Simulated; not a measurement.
Input file:

```yaml
crystal:
  periodic: [false, false, false]
  atoms:
    - { symbol: Si, position_ang: [-0.251549, 0.005488, 0.145514] }
    - { symbol: C, position_ang: [0.168194, 0.121747, 2.309418] }
    - { symbol: H, position_ang: [-0.478123, 0.222486, 3.192168] }
    - { symbol: H, position_ang: [0.657074, -0.854871, 2.340219] }
    - { symbol: H, position_ang: [0.888602, 0.941615, 2.294716] }
    - { symbol: H, position_ang: [1.247521, -0.093522, 0.045078] }
    - { symbol: H, position_ang: [-0.563769, 1.195781, -0.681785] }
    - { symbol: H, position_ang: [-0.736985, -1.331924, -0.25021] }
    - { symbol: P, position_ang: [-2.865417, 0.545585, 1.050283] }
    - { symbol: H, position_ang: [-3.150033, 0.068434, -0.264684] }
    - { symbol: H, position_ang: [-3.161841, -0.72136, 1.647661] }
    - { symbol: H, position_ang: [-0.969773, 0.283541, 1.629025] }
basis:
  gaussian: { orbitals: "6-31G*" }
hamiltonian:
  xc: b3lyp
md:
  timestep: 0.5
  n_steps: 200
  ensemble: nve
  temperature: 100.0
  initial_velocities: maxwell_boltzmann
  seed: 8670
```

Launched with:

```bash
$ dft run input.yaml --threads 1 --pin off --max-ram 2048MiB --backend cpu --events-out ev --progress --plain --runs-dir out
```

Hardware: 1 thread of Arm Neoverse V1 (shared host).

Problem. Roughly how long does this run take, and how much memory?

Solution. 12 min, with a peak of 0.14 GiB, for 201 ionic steps.
